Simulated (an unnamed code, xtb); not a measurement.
**Relative energy of two isomers of C3H8S2**

We compare X, `SCCCS`, a singlet, with Y, `CSCCS`, a singlet. Both are isolated molecules in the gas phase, relaxed with PBE-D3(BJ)/def2-SVP; each stands in its lowest conformer found.

Problem. Estimate which is lower in electronic energy at CCSD(T)/def2-SVP + ΔMP2/def2-TZVPP, and by roughly how much.

Solution. The CCSD(T)/def2-SVP + ΔMP2/def2-TZVPP calculation puts structure X lower, by 4.19 kJ/mol.

Level by level:

```json
{"level": "GFN2-xTB", "geometry": "GFN2-xTB", "E(Y) − E(X) (kJ/mol)": "+13.69", "departure from the last row (kJ/mol)": "+9.49", "job, with rough time for the two": "optimisation"}
{"level": "HF/STO-3G", "geometry": "GFN2-xTB", "E(Y) − E(X) (kJ/mol)": "−15.54", "departure from the last row (kJ/mol)": "−19.74", "job, with rough time for the two": "single point, 0.52 s"}
{"level": "r2SCAN-D4/def2-SVP", "geometry": "GFN2-xTB", "E(Y) − E(X) (kJ/mol)": "+3.85", "departure from the last row (kJ/mol)": "−0.34", "job, with rough time for the two": "single point, 4.5 s"}
{"level": "PBE-D3(BJ)/def2-SVP", "geometry": "PBE-D3(BJ)/def2-SVP", "E(Y) − E(X) (kJ/mol)": "−0.24", "departure from the last row (kJ/mol)": "−4.44", "job, with rough time for the two": "optimisation, 25 s"}
{"level": "HF/def2-SVP", "geometry": "PBE-D3(BJ)/def2-SVP", "E(Y) − E(X) (kJ/mol)": "+20.84", "departure from the last row (kJ/mol)": "+16.65", "job, with rough time for the two": "part of the CCSD(T) run"}
{"level": "MP2/def2-SVP", "geometry": "PBE-D3(BJ)/def2-SVP", "E(Y) − E(X) (kJ/mol)": "+12.19", "departure from the last row (kJ/mol)": "+7.99", "job, with rough time for the two": "part of the CCSD(T) run"}
{"level": "CCSD(T)/def2-SVP", "geometry": "PBE-D3(BJ)/def2-SVP", "E(Y) − E(X) (kJ/mol)": "+15.52", "departure from the last row (kJ/mol)": "+11.33", "job, with rough time for the two": "single point"}
{"level": "CCSD(T)/def2-SVP + ΔMP2/def2-TZVPP", "geometry": "PBE-D3(BJ)/def2-SVP", "E(Y) − E(X) (kJ/mol)": "+4.19", "departure from the last row (kJ/mol)": "", "job, with rough time for the two": "single point, 45 s"}
```

As drawn, Y has 1 C–S, 1 C–H in place of 1 C–C, 1 S–H.

HF/STO-3G puts the two in the other order. PBE-D3(BJ)/def2-SVP finds them nearly level. The largest departure from CCSD(T)/def2-SVP + ΔMP2/def2-TZVPP is that of HF/STO-3G, 19.74 kJ/mol. The last row adds to CCSD(T) the change of the MP2 difference between the two basis sets, here −11.33 kJ/mol.

With thermal terms from frequencies at re-optimised GFN2-xTB minima (ideal gas, soft modes damped towards free rotors, one conformer each, 298.15 K, 1 atm): the zero-point term adds +3.07 kJ/mol; ΔH is +7.66 and ΔG +7.26 kJ/mol.

The correlated steps freeze 13 core orbitals. Run with the unnamed code, xtb 6.7.1; the last row on 2 threads of Intel(R) Xeon(R) Processor @ 2.70GHz on a shared host.
